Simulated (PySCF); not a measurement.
2-methyl-3-butenenitrile, C5H7N.
Structure used (PBE0-D3(BJ)/def2-SVP), in Å, numbered top down from 1:
```
atom  x, y, z in Å
C1     1.840   -1.006   -0.002
C2     0.773   -0.347    0.446
C3    -0.421    0.009   -0.404
C4    -1.700   -0.686    0.081
C5    -0.605    1.465   -0.424
N6    -0.757    2.612   -0.417
H7     1.926   -1.316   -1.049
H8     2.670   -1.259    0.662
H9     0.714   -0.042    1.497
H10   -0.216   -0.298   -1.443
H11   -1.932   -0.398    1.117
H12   -2.559   -0.417   -0.550
H13   -1.561   -1.776    0.047
```

Linear response at PBE0/def2-SVPD (PySCF, frozen core in the response, non-relativistic).

Static isotropic polarisability: 64.76 au (9.60 Å³), principal values 53.0, 61.0, 80.3 au.

**Question.** What is the polarisability at 1064 nm and at the sodium D line?

**Answer.** 65.31 au at 1064 nm (+0.9 %), 66.61 au at 589.3 nm (+2.9 %). The rise at 589.3 nm is 3.37 times that at 1064 nm; a pure ω² law gives 3.26. The lowest singlet lies at 171 nm, shorter than both wavelengths.

**Question.** What is the isotropic C6 coefficient between two such molecules, C6 = (3/π)∫α(iω)² dω?

**Answer.** 1728 au (Eh·bohr⁶) by a ten-point quadrature over imaginary frequencies, which is 1030 eV·Å⁶ or 99.6 J·nm⁶/mol.

**Question.** Which effective excitation energy ω̄ makes London's formula C6 = (3/4)α²ω̄ exact here?

**Answer.** ω̄ = 4·C6/(3α²) = 0.550 Eh = 15.0 eV. A one-pole form α(ω) = α/(1 − ω²/ω̄²) fitted to the 1064 nm value gives 12.7 eV.

**Question.** What n − 1 at the D line would an ideal gas of it have at 273.15 K and 1 atm (2.6868 × 10¹⁹ cm⁻³), by n − 1 = 2π·N·α′?

**Answer.** 16.66 × 10⁻⁴, a formal value whether or not that pressure can be reached.

**Question.** How anisotropic is the static polarisability, by Δα² = ½[(α1 − α2)² + (α2 − α3)² + (α3 − α1)²]?

**Answer.** Δα = 24.4 au, or 0.38 of the isotropic value.

**Question.** What molar refraction at the D line follows from R = (4π/3)·N_A·α′, with α′ the polarisability volume?

**Answer.** α′ = 9.87 Å³ gives R = 24.90 cm³/mol, for isolated, non-vibrating species.

**Question.** What three-body coefficient follows from the one-pole estimate C9 = (3/4)·α·C6?

**Answer.** 83900 au. This is an estimate from the two numbers above, not a computed integral.

**Question.** What does −C6/R⁶ come to at R = 10 Å between centres?

**Answer.** -100 J/mol. This is the leading, orientation-averaged term; C8 and higher terms are left out.

**Question.** The lowest 6 singlets have (eV, f): 7.24, 0.274; 7.38, 0.025; 7.44, 0.031; 7.56, 0.068; 7.81, 0.021; 8.01, 0.013. What share of the static polarisability do they carry in the sum over states α = Σ f/ω²?

**Answer.** 5.89 au, 9.1 % of α; the largest term, 3.86 au, is that of the state at 7.24 eV. Their oscillator strengths add up to 0.43. Higher states carry the rest.

One conformer stands for the species.

Time and hardware: the TDDFT PBE0/def2-SVPD run behind this (13 atoms in its input) took 46 s on one thread (processor not recorded).
